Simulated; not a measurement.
C4H8O, SMILES `C/C=C(/C)O`, relaxed with RKS PBE-D4/def2-SVP from a rough embedded geometry. The force threshold is 0.03 eV/Å; the program also tests the step.

The species carries charge 0 and has multiplicity 1.

Start:

```xyz
13

C    -1.880    0.125    0.207
C    -0.597   -0.412   -0.122
C     0.582    0.150    0.027
C     1.931   -0.489   -0.437
O     0.811    1.408    0.530
H    -2.570    0.211   -0.649
H    -2.400   -0.499    0.953
H    -1.873    1.181    0.651
H    -0.612   -1.393   -0.521
H     1.714   -1.522   -0.797
H     2.553   -0.649    0.489
H     2.425    0.079   -1.150
H    -0.085    1.811    0.818
```

```csv
step,energy (eV),largest force (eV/Å),largest move (Å)
1,-6312.2722,4.536,0.000
2,-6312.6505,1.494,0.083
3,-6312.7079,0.238,0.060
4,-6312.7121,0.068,0.029
5,-6312.7126,0.020,0.007
```

End:

```xyz
13

C    -1.925    0.154    0.236
C    -0.605   -0.452   -0.144
C     0.611    0.134    0.003
C     1.911   -0.503   -0.384
O     0.813    1.382    0.527
H    -2.609    0.245   -0.636
H    -2.462   -0.457    0.994
H    -1.832    1.175    0.667
H    -0.619   -1.461   -0.582
H     1.753   -1.510   -0.813
H     2.579   -0.589    0.499
H     2.445    0.126   -1.127
H    -0.059    1.756    0.761
```

It took 5.5 s on 4 threads of an Intel Xeon Platinum 8375C on a shared host, with 0.16 GiB of host memory at the peak.
